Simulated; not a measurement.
Input file for the program: R-SVWN5/def2-TZVPPD on CH5N (SMILES CN). Files ending in .json are basis or fitting sets from the Basis Set Exchange.

Input:
```yaml
crystal:
  periodic: [false, false, false]
  atoms:
    - {symbol: C, position_ang: [0.41789694, 0.39042539, 0.46302077]}
    - {symbol: N, position_ang: [-0.36244509, -0.81726267, 0.73830265]}
    - {symbol: H, position_ang: [1.42490951, 0.26215137, 0.86160730]}
    - {symbol: H, position_ang: [-0.03481555, 1.23311760, 0.98713314]}
    - {symbol: H, position_ang: [0.50299301, 0.64915419, -0.59933612]}
    - {symbol: H, position_ang: [0.06952974, -1.63557122, 0.32693966]}
    - {symbol: H, position_ang: [-1.29529510, -0.74310501, 0.35045212]}
basis:
  gaussian:
    orbitals: def2-TZVPPD.json
hamiltonian:
  xc: {name: SVWN5}
scf: {lower_state_search: off}
```

Program output:

```
WARN dft: RAYON_NUM_THREADS=1 ignored (pool sized by the plan → 1); use --threads N
Functional definition: SVWN5
these checks for a lower state are left out or cut short: stability, starts, cluster_reference, orbital_swaps, neighbouring_geometries, increment
integrals: 0.04 GiB planned
648 factors; their error is unknown
mean field: 0.46 GiB planned
mean field evaluation 1: about -2575.2620 eV, gradient 7.3e1 eV
mean field evaluation 2: about -2543.6078 eV, gradient 1.3e2 eV
mean field evaluation 4: about -2586.0557 eV, gradient 1.2e1 eV
mean field evaluation 8: about -2586.3431 eV, gradient 2.1e-1 eV
mean field evaluation 16: about -2586.3235 eV, gradient 3.1e-5 eV
mean field -2586.32346450 eV, -95.0456342472 hartree, gradient 1.6e-6 eV, S^2 0.000000; 0 other end points of the search recorded, 0 dependent functions left out
reference -2586.32349854 eV, -95.0456354982 hartree; 9, 9 occupied and 150, 150 virtual orbitals, 648 factors
Total energy: -2586.32349854 eV, -95.0456354982 hartree
Checks for a lower state left out: stability, starts, cluster_reference, orbital_swaps, neighbouring_geometries, increment
```

Self-consistency was reached.

Cost: about 0.8 core-seconds (a rough figure).
